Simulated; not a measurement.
Related cells compared by their volume per atom.

Cell A: C (R-3c), 12 atoms in the cell; this is a structure built by hand that this text hasn't matched to a measured one, k-point mesh 12×12×12 on the run's own vectors.
```
CELL_PARAMETERS angstrom
      0.00000     0.00000     4.21591
     -5.50295    -3.17713    -1.40530
      5.50295    -3.17713    -1.40530
ATOMIC_POSITIONS crystal
  C  0.70253 0.11949 0.23901
  C  0.29747 0.88051 0.76099
  C  0.58304 0.11952 0.88051
  C  0.41696 0.88048 0.11949
  C  0.46351 0.76099 0.88048
  C  0.53649 0.23901 0.11952
  C  0.08305 0.88053 0.11954
  C  0.91695 0.11947 0.88046
  C  0.20252 0.23901 0.11947
  C  0.79748 0.76099 0.88053
  C  0.96351 0.88046 0.76099
  C  0.03649 0.11954 0.23901
```

Cell B: C (P4₁2₁2), 12 atoms in the cell; this is a structure built by hand that this text hasn't matched to a measured one, k-point mesh 10×10×10 on the run's own vectors.
```yaml
crystal:
  lattice:
    - [3.80226, 0.00000, 0.00000]
    - [0.00000, 3.80226, 0.00000]
    - [0.00000, 0.00000, 4.68135]
  atoms:
    - { symbol: C, position: [0.92430, 0.07570, 0.75000] }
    - { symbol: C, position: [0.42430, 0.42430, 0.00000] }
    - { symbol: C, position: [0.07570, 0.92430, 0.25000] }
    - { symbol: C, position: [0.57570, 0.57570, 0.50000] }
    - { symbol: C, position: [0.62087, 0.16670, 0.53360] }
    - { symbol: C, position: [0.33330, 0.12087, 0.78360] }
    - { symbol: C, position: [0.37913, 0.83330, 0.03360] }
    - { symbol: C, position: [0.66670, 0.87913, 0.28360] }
    - { symbol: C, position: [0.12087, 0.33330, 0.21640] }
    - { symbol: C, position: [0.83330, 0.37913, 0.96640] }
    - { symbol: C, position: [0.87913, 0.66670, 0.71640] }
    - { symbol: C, position: [0.16670, 0.62087, 0.46640] }
```

Plane-wave PAW calculations with the program, its PAW set soft_1. Each column's cells are at rest at that level, with no dispersion correction in the relaxations. Cell A is a packing of separate thin carbon tubes, so its volume hinges on the weak attraction between them, which plain PBE largely misses. The structures are the rest points that the relaxations reached, not proven lowest. The meshes named are those of the closing points.

Values (Å³):

```json
[
 {"system": "A", "PBE": "12.28", "r2SCAN (own geometry)": "9.37"},
 {"system": "B", "PBE": "5.64", "r2SCAN (own geometry)": "5.61"}
]
```

With PBE the value of A exceeds that of B by 6.64 Å³. With r2SCAN (own geometry) the value of A exceeds that of B by 3.76 Å³.
